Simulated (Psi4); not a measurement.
Psi4 was given this input:
```
memory 2 GB

molecule mol {
1 3
Cl    0.000000    0.000000    0.000000
}

set {
  basis cc-pvdz
  reference uks
}

energy('pbe0')
print_variables()
```

Task: What does this run give for the total energy, <S^2>, number of basis functions?

Result: 
```yaml
total_energy: -919.028357 Ry
"<S^2>": 2.003
number_of_basis_functions: 18
```

These values belong to the state on which the SCF converged, which isn't shown to be the lowest.
